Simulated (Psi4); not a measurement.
**U-wB97M-V/aug-cc-pVDZ run of C2H5B− (SMILES [BH2-]C=C)**

What is the vertical doublet–quartet gap of C2H5B− at U-wB97M-V/aug-cc-pVDZ? 

The calculation is run with Psi4 1.11.

1 further run of the same task is left out (set aside as unsound or not needed).

### 1 The system as given

The species is C2H5B− (8 atoms), meant as a doublet with charge -1. SMILES: `[BH2-]C=C`. The shape is that of a GFN2-xTB optimisation.

Bond lengths: B1–C2 1.488 Å, C2–C3 1.392 Å, B1–H4 1.207 Å, B1–H5 1.213 Å, C2–H6 1.102 Å, C3–H7 1.088 Å, C3–H8 1.083 Å. Angles: B1–C2–C3 128.9°, B1–C2–H6 118.3°, C3–C2–H6 112.7°, C2–B1–H4 123.0°, C2–B1–H5 121.0°, C2–C3–H7 123.1°, C2–C3–H8 121.5°, H4–B1–H5 116.0°, H7–C3–H8 115.4°.

### 2 The energy at U-wB97M-V/aug-cc-pVDZ

c2h5b.xyz reads:

```xyz
8
C2H5B
B     -0.810130     0.809440    -0.644060
C      0.290240     0.287490     0.210610
C      0.619240    -1.032740     0.503540
H     -1.593090     0.092380    -1.217680
H     -0.968170     2.001440    -0.801120
H      0.963120     1.012180     0.697910
H      1.449170    -1.309590     1.150630
H      0.049630    -1.860600     0.100170
```

c2h5b.py reads:

```python
import psi4

psi4.set_memory('1600 MB')
psi4.set_num_threads(1)
psi4.core.set_output_file('psi4.out', False)

with open('c2h5b.xyz') as f:
    atoms = ''.join(f.readlines()[2:])
m = psi4.geometry('-1 2\n' + atoms + 'symmetry c1')

psi4.set_options({
    'basis': 'aug-cc-pVDZ',
    'reference': 'uks',
    'puream': True,
    'e_convergence': 1e-09,
    'd_convergence': 1e-08,
    'scf_type': 'pk',
    'dft_radial_points': 99,
    'dft_spherical_points': 590,
    'maxiter': 200,
})

E = psi4.energy("WB97M-V")
print('E =', round(E, 9))
for k, v in sorted(psi4.core.scalar_variables().items()):
    print(f'{k:45s} {v:18.10f}')
```

Run with:

```
python c2h5b.py
```

psi4.out:

```text
[...]
  Running in c1 symmetry.
[...]
  Nuclear repulsion =   57.311993719360402
[...]
  Multiplicity = 2
[...]
  Nalpha       = 12
  Nbeta        = 11
[...]
    Number of basis functions: 114
[...]
   @UKS iter   1:  -103.63608124416811   -6.65503e-01   6.27091e-03 DIIS/ADIIS
[...]
   @UKS iter  15:  -103.96912781683467   -7.30438e-11   8.34769e-09 DIIS
[...]
   @S^2 Observed:                7.645749620E-01
[...]
    Orbital Energies [Eh]
    ---------------------
    Alpha Occupied:
       1A    -10.151053     2A    -10.133014     3A     -6.652290
       4A     -0.665245     5A     -0.499152     6A     -0.387132
       7A     -0.340131     8A     -0.285379     9A     -0.216266
      10A     -0.193522    11A     -0.186157    12A     -0.014556
    Alpha Virtual:
      13A      0.128137    14A      0.134158    15A      0.138909
      16A      0.154542    17A      0.158057    18A      0.161617
      19A      0.196220    20A      0.209120    21A      0.227894
      22A      0.248228    23A      0.250949    24A      0.273412
      25A      0.277067    26A      0.289911    27A      0.307842
[...]
  @UKS Final Energy:  -103.96912781683467
   => Energetics <=
    Nuclear Repulsion Energy =             57.3119937193604017
    One-Electron Energy =                -256.0872373076730355
    Two-Electron Energy =                 106.2395598860792489
    DFT Exchange-Correlation Energy =     -11.5237793373161512
    Empirical Dispersion Energy =           0.0000000000000000
    VV10 Nonlocal Energy =                  0.0903352227148769
    Total Energy =                       -103.9691278168346713
[...]
 Multipole Moments:
 ------------------------------------------------------------------------------------
     Multipole            Electronic (a.u.)      Nuclear  (a.u.)        Total (a.u.)
 ------------------------------------------------------------------------------------
 L = 1.  Multiply by 2.5417464519 to convert [e a0] to [Debye]
 Dipole X            :          0.2591948            0.5028172            0.7620120
 Dipole Y            :          0.2051590           -0.8231231           -0.6179641
 Dipole Z            :          0.1865683            0.4171896            0.6037579
 Magnitude           :                                                    1.1519833
[...]
```

On the terminal:

```text
E = -103.969127817
CURRENT ENERGY                                   -103.9691278168
CURRENT REFERENCE ENERGY                         -103.9691278168
DD SOLVATION ENERGY                                 0.0000000000
DFT FUNCTIONAL TOTAL ENERGY                      -103.9691278168
DFT TOTAL ENERGY                                 -103.9691278168
DFT VV10 ENERGY                                     0.0903352227
DFT XC ENERGY                                     -11.5237793373
GRID ELECTRONS ALPHA                               12.0000083043
GRID ELECTRONS BETA                                11.0000009994
GRID ELECTRONS TOTAL                               23.0000093038
NUCLEAR REPULSION ENERGY                           57.3119937194
ONE-ELECTRON ENERGY                              -256.0872373077
PCM POLARIZATION ENERGY                             0.0000000000
PE ENERGY                                           0.0000000000
SCF ITERATION ENERGY                             -103.9691278168
SCF ITERATIONS                                     15.0000000000
SCF TOTAL ENERGY                                 -103.9691278168
TWO-ELECTRON ENERGY                               106.2395598861
XC GRID RADIAL POINTS                              99.0000000000
XC GRID SPHERICAL POINTS                          590.0000000000
XC GRID TOTAL POINTS                           448203.0000000000
```

Run time: 3.1 min. Hardware: 1 thread of Intel Xeon 6975P-C (Granite Rapids), shared host; peak memory 0.86 GiB.

### 3 The quartet

input.json reads:

```json
{
 "schema_name": "qcschema_input",
 "schema_version": 1,
 "molecule": {
  "schema_name": "qcschema_molecule",
  "schema_version": 2,
  "symbols": ["B", "C", "C", "H", "H", "H", "H", "H"],
  "geometry": [-1.53092383, 1.52961991, -1.21709701, 0.54847411, 0.54327736, 0.39799522, 1.17019401, -1.95159576, 0.95155269, -3.01050379, 0.1745729, -2.30108171, -1.82957614, 3.78217345, -1.51389739, 1.82003303, 1.91274299, 1.31885876, 2.73853441, -2.47476644, 2.17437557, 0.09378711, -3.51602443, 0.18929387],
  "molecular_charge": -1,
  "molecular_multiplicity": 4,
  "fix_symmetry": "c1"
 },
 "driver": "energy",
 "model": {
  "method": "wb97m-v",
  "basis": "aug-cc-pVDZ"
 },
 "keywords": {
  "reference": "uks",
  "puream": true,
  "e_convergence": 1e-09,
  "d_convergence": 1e-08,
  "scf_type": "pk",
  "dft_radial_points": 99,
  "dft_spherical_points": 590,
  "maxiter": 200
 }
}
```

Run with:

```
psi4 --qcschema input.json -n 1 --memory 1600MB
```

stdout:

```text
[...]
  Running in c1 symmetry.
[...]
  Nuclear repulsion =   57.311993726546874
[...]
  Multiplicity = 4
[...]
  Nalpha       = 13
  Nbeta        = 10
[...]
    Number of basis functions: 114
[...]
   @UKS iter   1:  -103.26161354199795   -2.91036e-01   7.07320e-03 ADIIS/DIIS
[...]
   @UKS iter  54:  -103.74668877741198   -8.46967e-12   6.79966e-09 DIIS
[...]
   @S^2 Observed:                3.781674968E+00
[...]
    Orbital Energies [Eh]
    ---------------------
    Alpha Occupied:
       1A    -10.231600     2A    -10.226995     3A     -6.789232
       4A     -0.752856     5A     -0.595727     6A     -0.518625
       7A     -0.439314     8A     -0.400020     9A     -0.354232
      10A     -0.316096    11A     -0.270791    12A     -0.117451
      13A      0.040415
    Alpha Virtual:
      14A      0.108855    15A      0.113931    16A      0.130221
      17A      0.134018    18A      0.135391    19A      0.139984
      20A      0.152096    21A      0.158654    22A      0.176388
      23A      0.179134    24A      0.195591    25A      0.200865
[...]
  @UKS Final Energy:  -103.74668877741198
   => Energetics <=
    Nuclear Repulsion Energy =             57.3119937265468735
    One-Electron Energy =                -253.7423347762778576
    Two-Electron Energy =                 103.9935839338786110
    DFT Exchange-Correlation Energy =     -11.3995564001837995
    Empirical Dispersion Energy =           0.0000000000000000
    VV10 Nonlocal Energy =                  0.0896247386242040
    Total Energy =                       -103.7466887774119755
[...]
 Multipole Moments:
 ------------------------------------------------------------------------------------
     Multipole            Electronic (a.u.)      Nuclear  (a.u.)        Total (a.u.)
 ------------------------------------------------------------------------------------
 L = 1.  Multiply by 2.5417464519 to convert [e a0] to [Debye]
 Dipole X            :          0.1746762            0.5028172            0.6774934
 Dipole Y            :         -0.2438690           -0.8231231           -1.0669921
 Dipole Z            :          0.1318525            0.4171896            0.5490421
 Magnitude           :                                                    1.3780118
[...]
```

The result, in JSON:

```text
{
 "driver": "energy",
 "model": {
  "method": "wb97m-v",
  "basis": "aug-cc-pVDZ"
 },
 "success": true,
 "return_result": -103.74668877741198,
 "properties": {
  "calcinfo_nbasis": 114,
  "calcinfo_nmo": 114,
  "calcinfo_nalpha": 13,
  "calcinfo_nbeta": 10,
  "calcinfo_natom": 8,
  "nuclear_repulsion_energy": 57.31199372654687,
  "return_energy": -103.74668877741198,
  "scf_one_electron_energy": -253.74233477627786,
  "scf_two_electron_energy": 103.99358393387861,
  "scf_vv10_energy": 0.08962473862420405,
  "scf_xc_energy": -11.3995564001838,
  "scf_dipole_moment": [0.6774934083029748, -1.0669921006528473, 0.5490420717711446],
  "scf_total_energy": -103.74668877741198,
  "scf_iterations": 54
 }
}
```

It took 10 min on 1 thread of Intel Xeon 6975P-C (Granite Rapids), shared host; peak memory 0.87 GiB.

### 4 Results

Level: U-wB97M-V/aug-cc-pVDZ.

| quantity | value |
| --- | --- |
| doublet: total energy | -103.96913 Eh |
| doublet: HOMO energy (highest over α and β) | -0.40 eV |
| doublet: LUMO energy (lowest over α and β) | 3.43 eV |
| doublet: ⟨S²⟩ | 0.765 |
| quartet: total energy | -103.74669 Eh |
| quartet: HOMO energy (highest over α and β) | 1.10 eV |
| quartet: ⟨S²⟩ | 3.782 |
| vertical energy of the quartet above the doublet | 6.053 eV |

**Reading.** At this shape the quartet lies 6.05 eV (140 kcal/mol) above the doublet. For an anion a state so high probably lies above electron detachment. The HOMO (quartet) lies at positive energy, 1.10 eV; only total energies tell whether the electron is bound.
